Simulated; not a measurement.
# [BH2F2]− (SMILES F[BH2-]F) at 6 levels

We compute a comparison of 6 runs (B3LYP/STO-3G, PBE/STO-3G, SVWN5/STO-3G, UPBE0/STO-3G, r2SCAN0/STO-3G, UMP2/STO-3G) of [BH2F2]−. 

Program for the calculation: unnamed code.

2 further runs of the same task are left out: 1 that didn't finish, 1 set aside as unsound or not needed.

## 1. Starting point

[BH2F2]−: 5 atoms, total charge -1, spin state singlet. As SMILES, `F[BH2-]F`. The H4–B2 distance was set to 1.532 Å, away from the relaxed value.

Bond lengths: F1–B2 1.425 Å, B2–F3 1.425 Å, B2–H5 1.225 Å. Angles: F1–B2–F3 107.4°, F1–B2–H5 109.1°, F3–B2–H5 109.1°.

## 2. The energy at B3LYP/STO-3G (run 1)

in.yaml reads:

```yaml
crystal:
  periodic: [false, false, false]
  atoms:
    - {symbol: F, position_ang: [-1.125607, 0.768071, 0.648860]}
    - {symbol: B, position_ang: [0.084893, 0.157841, 0.209590]}
    - {symbol: F, position_ang: [0.458943, -0.803759, 1.192350]}
    - {symbol: H, position_ang: [-0.171950, -0.560090, -1.118950]}
    - {symbol: H, position_ang: [0.959173, 1.012221, 0.130870]}
basis:
  gaussian: {orbitals: STO-3G}
total_charge: -1
hamiltonian: {xc: {name: B3LYP}}
accuracy: high
```

Started as:

```bash
$ dft run in.yaml --threads 1 --pin off --max-ram 2610MiB --events-out events.jsonl --progress --plain --runs-dir runs
```

Log:

```text
Warning: RAYON_NUM_THREADS=1 ignored (pool sized by the plan → 1); use --threads N
Functional definition: B3LYP
  name "B3LYP"
  parameter a0 = 0.2
  parameter ax = 0.72
  parameter ac = 0.81
  exchange = (1 - a0 - ax)*slater_x + ax*b88_x + a0*exact_x
  correlation = (1 - ac)*vwn_rpa_c + ac*lyp_c
297 factors; integrals over basis functions are off by at most 3.7e-8 eV
mean field evaluation 1: about -6052.0252 eV, gradient 1.6e1 eV
mean field evaluation 2: about -6052.7833 eV, gradient 1.0e1 eV
mean field evaluation 4: about -6053.2902 eV, gradient 4.0e-1 eV
mean field evaluation 8: about -6053.2589 eV, gradient 1.0e-3 eV
mean field evaluation 16: about -6053.2589 eV, gradient 6.7e-9 eV
mean field -6053.25888380 eV, -222.4531609333 hartree, gradient 6.7e-9 eV, S^2 0.000000; 0 other end points of the search recorded, 0 dependent functions left out
reference -6053.25890480 eV, -222.4531617053 hartree; 13, 13 occupied and 4, 4 virtual orbitals, 297 factors
Total energy: -6053.25890480 eV, -222.4531617053 hartree
```

It took 0.97 s on 1 thread of Arm Neoverse V1, shared host; peak memory 0.091 GiB.

## 3. A single-point energy at PBE/STO-3G (run 2)

in.yaml: that of step 2 with these lines changed.

```diff
@@ -9,5 +9,7 @@
 basis:
-  gaussian: {orbitals: STO-3G}
+  gaussian:
+    orbitals: STO-3G
 total_charge: -1
-hamiltonian: {xc: {name: B3LYP}}
+hamiltonian:
+  xc: pbe
 accuracy: high
```

Started as:

```bash
$ dft run in.yaml --threads 1 --pin off --max-ram 2610MiB --events-out events.jsonl --progress --plain --runs-dir runs
```

Log:

```text
Warning: RAYON_NUM_THREADS=1 ignored (pool sized by the plan → 1); use --threads N
Functional definition: PBE
  name "PBE"
  parameter kappa = 0.804
  parameter beta = 0.06672455060314922
  exchange = pbe_x(kappa = kappa, mu = beta*pi^2/3)
  correlation = pbe_c(beta = beta)
297 factors; integrals over basis functions are off by at most 3.7e-8 eV
mean field evaluation 1: about -6044.4167 eV, gradient 2.4e1 eV
mean field evaluation 2: about -6044.7094 eV, gradient 2.1e1 eV
mean field evaluation 4: about -6046.8188 eV, gradient 7.0e-1 eV
mean field evaluation 8: about -6046.7544 eV, gradient 3.9e-4 eV
mean field evaluation 16: about -6046.7544 eV, gradient 7.5e-9 eV
mean field -6046.75436246 eV, -222.2141241832 hartree, gradient 7.5e-9 eV, S^2 0.000000; 0 other end points of the search recorded, 0 dependent functions left out
reference -6046.75436382 eV, -222.2141242330 hartree; 13, 13 occupied and 4, 4 virtual orbitals, 297 factors
Total energy: -6046.75436382 eV, -222.2141242330 hartree
```

It took 0.93 s on 1 thread of Arm Neoverse V1, shared host; peak memory 0.09 GiB.

Runs 3 to 5 aren't shown in full; the table further down has their settings and results.

## 4. The energy at UMP2/STO-3G (run 6)

in.yaml reads:

```yaml
crystal:
  periodic: [false, false, false]
  atoms:
    - symbol: F
      position_ang: [-1.125607, 0.768071, 0.648860]
    - symbol: B
      position_ang: [0.084893, 0.157841, 0.209590]
    - symbol: F
      position_ang: [0.458943, -0.803759, 1.192350]
    - symbol: H
      position_ang: [-0.171950, -0.560090, -1.118950]
    - symbol: H
      position_ang: [0.959173, 1.012221, 0.130870]
basis:
  gaussian:
    orbitals: STO-3G
correlation:
  method: mp2
  frozen_orbitals: {B: 1, F: 1, H: 0}
accuracy: high
total_charge: -1
magnetization:
  spin_polarized: true
```

Started as:

```bash
$ dft run in.yaml --threads 1 --pin off --max-ram 2610MiB --events-out events.jsonl --progress --plain --runs-dir runs
```

Log:

```text
Warning: RAYON_NUM_THREADS=1 ignored (pool sized by the plan → 1); use --threads N
Functional definition: HF
  name "HF"
  exchange = exact_x
  correlation = 0
297 factors; integrals over basis functions are off by at most 3.7e-8 eV
mean field evaluation 1: about -6026.1279 eV, gradient 1.4e1 eV
mean field evaluation 2: about -6026.2160 eV, gradient 1.4e1 eV
mean field evaluation 4: about -6027.9041 eV, gradient 8.1e-1 eV
mean field evaluation 8: about -6027.9092 eV, gradient 9.1e-6 eV
mean field -6027.90921473 eV, -221.5215777775 hartree, gradient 1.7e-8 eV, S^2 0.000000; 0 other end points of the search recorded, 0 dependent functions left out
3 core orbitals not correlated: weight in the atoms' cores, before any rotation towards them, 1.000 or more for the frozen orbitals, at most 0.000 for the correlated occupied ones
reference -6027.90921473 eV, -221.5215777775 hartree; 10, 10 occupied and 4, 4 virtual orbitals, 297 factors
second order -1.90971704 eV of doubles, -0.00000000 eV of singles
Total energy: -6029.81893177 eV, -221.5917585843 hartree
```

Wall time 0.1 s (1 thread of Arm Neoverse V1, shared host).

## 5. Overview of the runs

| run | level | frozen core orbitals | energy (Eh) | wall time |
| --- | --- | --- | --- | --- |
| 1 | B3LYP/STO-3G | – | -222.453162 | 0.97 s |
| 2 | PBE/STO-3G | – | -222.214124 | 0.93 s |
| 3 | SVWN5/STO-3G | – | -220.837869 | 0.6 s |
| 4 | UPBE0/STO-3G | – | -222.263563 | 1.5 s |
| 5 | r2SCAN0/STO-3G | – | -222.387126 | 2.2 s |
| 6 | UMP2/STO-3G | 3 | -221.591759 | 0.1 s |

## 6. What came out

```
                                          quantity          value
                               run 6: total energy  -221.59176 Eh
run 6: correlation energy (3 core orbitals frozen)      -70.2 mEh
```

Totals of different functionals can't be ranked against each other. In runs 1, 2, 3, 4, 5, 6 the basis is minimal, so the values are rough. All runs together took 6.3 s, the longest 2.2 s.
